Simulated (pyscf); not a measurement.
`[F][GaH2]` → `[F][Ga]` [singlet] + `[H][H]` (1,1-elimination; singlet surface; Ga–H, Ga–H broken, H–H formed). Structures and frequencies: ωB97X-D3(BJ)/def2-SVP in PySCF. Energies in eV from the reactant's lowest minimum found.

```
level                   barrier  reaction energy
----------------------  -------  ---------------
ωB97X-D3(BJ)/def2-TZVP      ___              ___
PBE/def2-TZVP              2.97            -0.15
B3LYP-D3(BJ)/def2-TZVP     3.23            -0.21
PBE0-D3(BJ)/def2-TZVP      3.26            +0.03
M06-2X/def2-TZVP           3.41            -0.06
ωB97M-D3(BJ)/def2-TZVP      ___            -0.09
```

**Question.** Complete the blanks.

**Answer.** 
- ωB97X-D3(BJ)/def2-TZVP, barrier: 3.54
- ωB97X-D3(BJ)/def2-TZVP, reaction energy: +0.09
- ωB97M-D3(BJ)/def2-TZVP, barrier: 3.42

The functionals in the table span 0.57 eV in this barrier, from PBE to ωB97X-D3(BJ)/def2-TZVP. The same reactants have a lower exit, to GaH [singlet] + HF (barrier +2.56 eV at ωB97M-D3(BJ)/def2-TZVP, against +3.42 eV here). One saddle was located; it need not be the lowest between these sides. A restricted solution here is unstable towards spin polarisation, so biradical character is likely and single-reference numbers are less safe. Elements up to Kr have no core potential and no relativistic terms here.
